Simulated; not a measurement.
Input (RI-MP2/cc-pVTZ):
A basis named .json is the Basis Set Exchange file of that set.

Input:
```yaml
crystal:
  periodic: [false, false, false]
  atoms:
    - {symbol: F, position_ang: [-1.07548335, -0.31432039, -0.00990984]}
    - {symbol: C, position_ang: [-0.01550143, 0.40315107, 0.03875512]}
    - {symbol: F, position_ang: [1.09632475, -0.22770926, -0.04219575]}
    - {symbol: H, position_ang: [-0.03196128, 1.15138784, 0.93877589]}
    - {symbol: H, position_ang: [-0.06260276, 1.30797255, -0.70235629]}
basis:
  gaussian:
    orbitals: cc-pVTZ
    fitting: {mean_field: def2-universal-jkfit, correlation: cc-pVTZ-RIFIT.json}
total_charge: 1
magnetization: {spin_polarized: true, initial_magnetization: 1}
correlation: {method: mp2, electrons: outside_noble_gas}
```

End of the output:

```
integrals: 0.04 GiB planned
265 factors; integrals over basis functions are off by at most 9.6e-1 eV
303 factors; integrals over basis functions are off by at most 6.6e-1 eV
mean field: 0.19 GiB planned
mean field evaluation 1: about -6459.4623 eV, gradient 3.8e1 eV
mean field evaluation 2: about -6462.0479 eV, gradient 2.7e1 eV
mean field evaluation 4: about -6463.8109 eV, gradient 7.4e-1 eV
mean field evaluation 8: about -6463.8194 eV, gradient 1.7e-6 eV
mean field -6463.81938860 eV, -237.5409811968 hartree, gradient 1.6e-6 eV, S^2 0.765012; 0 other end points of the search recorded, 0 dependent functions left out
3 core orbitals not correlated
reference -6463.81938860 eV, -237.5409811968 hartree; 10, 9 occupied and 105, 106 virtual orbitals, 303 factors
second order -17.94166147 eV of doubles, -0.00000000 eV of singles
Total energy: -6481.76105007 eV, -238.2003250945 hartree
```
